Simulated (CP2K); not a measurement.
**C3H7N (SMILES C/C=N/C) at PM3**

What is the vertical singlet–triplet gap of C3H7N at PM3? 

Program for the calculation: CP2K 2026.2.

2 further runs of the same task are left out: 2 set aside as unsound or not needed.

### 1 The structure to begin with

C3H7N: 11 atoms, total charge 0, spin state singlet. As SMILES, `C/C=N/C`. Geometry: relaxed at GFN2-xTB.

Bond lengths: C1–C2 1.487 Å, C2–N3 1.253 Å, N3–C4 1.428 Å, C1–H5 1.089 Å, C1–H6 1.089 Å, C1–H7 1.086 Å, C2–H8 1.103 Å, C4–H9 1.091 Å, C4–H10 1.099 Å, C4–H11 1.091 Å. Some angles: C1–C2–N3 121.5°, C2–N3–C4 120.8°, C1–C2–H8 115.8°, N3–C2–H8 122.7°, C2–C1–H5 109.8°, C2–C1–H6 109.9°, C2–C1–H7 110.1°, N3–C4–H9 108.3°, N3–C4–H10 113.6°, N3–C4–H11 108.2°.

### 2 Energy and gradient at PM3

The input, gas.inp:

```
&GLOBAL
 PROJECT_NAME gas
 RUN_TYPE ENERGY_FORCE
 PRINT_LEVEL MEDIUM
&END GLOBAL
&FORCE_EVAL
 METHOD Quickstep
 &DFT
  &QS
   METHOD PM3
   EPS_DEFAULT 1.0E-10
   &SE
    &COULOMB
     CUTOFF [angstrom] 50
     RC_RANGE [angstrom] 0
    &END COULOMB
    &EXCHANGE
     CUTOFF [angstrom] 50
     RC_RANGE [angstrom] 0
    &END EXCHANGE
   &END SE
  &END QS
  &POISSON
   PERIODIC NONE
   POISSON_SOLVER ANALYTIC
  &END POISSON
  &SCF
   SCF_GUESS ATOMIC
   EPS_SCF 1.0E-06
   MAX_SCF 80
   ADDED_MOS 4
   &DIAGONALIZATION
    ALGORITHM STANDARD
   &END DIAGONALIZATION
   &MIXING
    METHOD DIRECT_P_MIXING
    ALPHA 0.4
   &END MIXING
  &END SCF
  &PRINT
   &MOMENTS
    PERIODIC F
    REFERENCE COM
    MAX_MOMENT 1
   &END MOMENTS
   &MO ON
    ENERGIES T
    OCCUPATION_NUMBERS T
    NDIGITS 6
    &EACH
     QS_SCF 0
    &END EACH
    ADD_LAST NUMERIC
   &END MO
   &HIRSHFELD OFF
   &END HIRSHFELD
  &END PRINT
 &END DFT
 &SUBSYS
  &CELL
   ABC 14.5 14 13.3
   PERIODIC NONE
  &END CELL
  &COORD
   C      5.867185     8.080925     6.001190
   C      6.670985     6.933685     6.499600
   N      7.872905     7.070505     6.826810
   C      8.631495     5.958685     7.303560
   H      5.497315     7.865465     4.999800
   H      5.004975     8.237335     6.647820
   H      6.475145     8.980055     5.980030
   H      6.143065     5.967335     6.560510
   H      9.003495     6.200175     8.300200
   H      8.060725     5.019945     7.342970
   H      9.495025     5.830355     6.649900
  &END COORD
 &END SUBSYS
 &PRINT
  &FORCES ON
  &END FORCES
 &END PRINT
&END FORCE_EVAL
```

Started as:

```console
OMP_NUM_THREADS=1 cp2k.psmp -i gas.inp > gas.out 2>&1
```

Standard output:

```text
CP2K| version string:                                       CP2K version 2026.2
[...]
 GLOBAL| Method name                                                        CP2K
[...]
 GLOBAL| Run type                                                   ENERGY_FORCE
[...]
                             - Atoms:                                         11
[...]
                             - Spherical basis functions:                     23
[...]
 Number of electrons:                                                         24
[...]
     1 P_Mix/Diag. 0.40E+00    0.0     0.77824192       -15.8892456549 -1.59E+01
[...]
    17 DIIS/Diag.  0.10E-06    0.0     0.00000017       -22.9847939313 -2.36E-12
  *** SCF run converged in    17 steps ***
  Core-core repulsion energy [eV]:                           1534.69475807940103
  Core Hamiltonian energy [eV]:                              -939.22689988140007
  Two-electron integral energy [eV]:                        -2441.83181745116144
  Electronic energy [eV]:                                   -2160.14280860698045
  Total energy [eV]:                                         -625.44805052757954
  Atomic reference energy [eV]:                               625.76388511033599
  Heat of formation [kcal/mol]:                                 7.28331907967906
[...]
 SE_DIPOLE| Moment [Debye]          0.87971713       1.32945178      -0.03769459
 SE_DIPOLE| Derivative [a.u.]       0.00000000       0.00000000       0.00000000
 ENERGY| Total FORCE_EVAL ( QS ) energy [hartree]            -22.984793931268172
 FORCES| Atomic forces [hartree/bohr]
 FORCES|   Atom     x               y               z               |f|
 FORCES|      1  5.79852355E-03 -5.70205573E-03  2.98441595E-03   8.66273938E-03
 FORCES|      2 -6.58355103E-02 -7.32985417E-03 -1.79183579E-02   6.86229461E-02
 FORCES|      3  4.99097749E-02  1.93122798E-02  1.05993174E-02   5.45554334E-02
 FORCES|      4  1.24600588E-02 -1.43433782E-02  6.89430518E-03   2.02118037E-02
 FORCES|      5 -1.60636819E-03  3.06032098E-04 -5.90760064E-03   6.12974875E-03
 FORCES|      6 -4.40043307E-03  2.39260119E-03  3.51126817E-03   6.11697276E-03
 FORCES|      7 -5.18135861E-04  1.04433478E-02 -2.51308073E-03   1.07539552E-02
 FORCES|      8 -1.45680862E-03 -1.15409120E-03 -1.79578342E-04   1.86720814E-03
 FORCES|      9  5.29287121E-04  4.50478963E-04  4.69688822E-03   4.74803487E-03
 FORCES|     10  1.92803005E-03 -2.96940478E-03  1.32983875E-03   3.78194866E-03
 FORCES|     11  3.19158164E-03 -1.40595568E-03 -3.49741613E-03   4.93911169E-03
 FORCES| Sum    -6.48786580E-16  2.56739074E-16 -1.78676518E-16
 FORCES| Total atomic force                                       7.20252926E-16
[...]
```

Wall time 0.47 s (1 thread of Arm Neoverse N1, shared host); peak memory 0.13 GiB.

### 3 The triplet at the same level

The input, qs.inp:

```
&GLOBAL
   PROJECT qs
   RUN_TYPE ENERGY_FORCE
   PRINT_LEVEL MEDIUM
&END

&FORCE_EVAL
   METHOD Quickstep
   &DFT
      MULTIPLICITY 3
      LSD T
      ! Quickstep
      &QS
         METHOD PM3
         EPS_DEFAULT 1.0E-10
         &SE
            &COULOMB
               CUTOFF [angstrom] 50
               RC_RANGE [angstrom] 0
            &END
            &EXCHANGE
               CUTOFF [angstrom] 50
               RC_RANGE [angstrom] 0
            &END
         &END
      &END
      &POISSON
         PERIODIC NONE
         POISSON_SOLVER ANALYTIC
      &END
      ! self-consistent field
      &SCF
         SCF_GUESS ATOMIC
         EPS_SCF 1.0E-06
         MAX_SCF 80
         ADDED_MOS 4
         &DIAGONALIZATION
            ALGORITHM STANDARD
         &END
         &MIXING
            METHOD DIRECT_P_MIXING
            ALPHA 0.4
         &END
      &END
      &PRINT
         &MOMENTS
            PERIODIC F
            REFERENCE COM
            MAX_MOMENT 1
         &END
         &MO ON
            ENERGIES T
            OCCUPATION_NUMBERS T
            NDIGITS 6
            &EACH
               QS_SCF 0
            &END
            ADD_LAST NUMERIC
         &END
         &HIRSHFELD OFF
         &END
      &END
   &END
   &SUBSYS
      &CELL
         ABC 14.5 14 13.3
         PERIODIC NONE
      &END
      &COORD
         C      5.867185     8.080925     6.001190
         C      6.670985     6.933685     6.499600
         N      7.872905     7.070505     6.826810
         C      8.631495     5.958685     7.303560
         H      5.497315     7.865465     4.999800
         H      5.004975     8.237335     6.647820
         H      6.475145     8.980055     5.980030
         H      6.143065     5.967335     6.560510
         H      9.003495     6.200175     8.300200
         H      8.060725     5.019945     7.342970
         H      9.495025     5.830355     6.649900
      &END
   &END
   ! extra output
   &PRINT
      &FORCES ON
      &END
   &END
&END
```

Started as:

```console
OMP_NUM_THREADS=1 cp2k.psmp -i qs.inp -o qs.out
```

Standard output:

```text
CP2K| version string:                                       CP2K version 2026.2
[...]
 GLOBAL| Method name                                                        CP2K
[...]
 GLOBAL| Run type                                                   ENERGY_FORCE
[...]
                             - Atoms:                                         11
[...]
                             - Spherical basis functions:                     23
[...]
 Number of electrons:                                                         13
[...]
     1 P_Mix/Diag. 0.40E+00    0.0     0.40549275       -15.8892456549 -1.59E+01
[...]
    71 DIIS/Diag.  0.25E-06    0.0     0.00000045       -22.7650784674  8.74E-13
  *** SCF run converged in    71 steps ***
  Core-core repulsion energy [eV]:                           1534.69475807940103
  Core Hamiltonian energy [eV]:                              -933.02550537121544
  Two-electron integral energy [eV]:                        -2442.27708281824835
  Electronic energy [eV]:                                   -2154.16404678033950
  Total energy [eV]:                                         -619.46928870093859
  Atomic reference energy [eV]:                               625.76388511033599
  Heat of formation [kcal/mol]:                               145.15685308215888
[...]
 SE_DIPOLE| Moment [Debye]         -0.24086499       1.20884120      -0.34318236
 SE_DIPOLE| Derivative [a.u.]       0.00000000       0.00000000       0.00000000
 ENERGY| Total FORCE_EVAL ( QS ) energy [hartree]            -22.765078467397615
 FORCES| Atomic forces [hartree/bohr]
 FORCES|   Atom     x               y               z               |f|
 FORCES|      1  4.31796337E-03 -7.18553722E-03  2.90975259E-03   8.87374853E-03
 FORCES|      2 -2.02207095E-01  6.51785423E-03 -6.16792929E-02   2.11505382E-01
 FORCES|      3  1.94730216E-01 -1.19494622E-03  5.83518314E-02   2.03288517E-01
 FORCES|      4  1.09292517E-02  1.21983693E-04  3.20206394E-03   1.13893211E-02
 FORCES|      5 -3.44243139E-03  4.01146388E-04 -6.20726389E-03   7.10924590E-03
 FORCES|      6 -6.10137171E-03  2.39061207E-03  2.72141341E-03   7.09562216E-03
 FORCES|      7 -1.30593849E-03  1.05332081E-02 -2.77046614E-03   1.09694772E-02
 FORCES|      8 -6.12924353E-03 -1.04894276E-02  5.25775684E-04   1.21602696E-02
 FORCES|      9  2.50377113E-03  1.45073561E-03  5.40863950E-03   6.13407572E-03
 FORCES|     10  1.36894038E-03 -2.01583093E-03  9.55404102E-04   2.61732098E-03
 FORCES|     11  5.33593704E-03 -5.29798070E-04 -3.41785770E-03   6.35882547E-03
 FORCES| Sum     6.41847686E-16 -1.80411242E-16 -3.97251676E-16
 FORCES| Total atomic force                                       7.76096361E-16
[...]
```

Wall time 0.69 s (1 thread of Arm Neoverse N1, shared host); peak memory 0.14 GiB.

### 4 Outcome

At PM3:

| quantity | value |
| --- | --- |
| singlet: total energy | -22.98479 Eh |
| singlet: dipole moment | 1.59 D |
| singlet: HOMO energy | -9.95 eV |
| singlet: LUMO energy | 1.12 eV |
| singlet: HOMO–LUMO gap | 11.07 eV |
| singlet: heat of formation at this unrelaxed shape | 7.3 kcal/mol |
| singlet: largest force on an atom | 3.529 eV/Å |
| triplet: total energy | -22.76508 Eh |
| triplet: dipole moment | 1.28 D |
| triplet: HOMO energy (highest over α and β) | -4.84 eV |
| triplet: LUMO energy (lowest over α and β) | -2.80 eV |
| triplet: heat of formation at this unrelaxed shape | 145.2 kcal/mol |
| triplet: largest force on an atom | 10.876 eV/Å |
| vertical energy of the triplet above the singlet | 5.979 eV |

**Reading.** At this shape the triplet lies 5.98 eV (577 kJ/mol) above the singlet. The largest force (singlet) is 3.53 eV/Å: the shape isn't a stationary point for this species at this level.
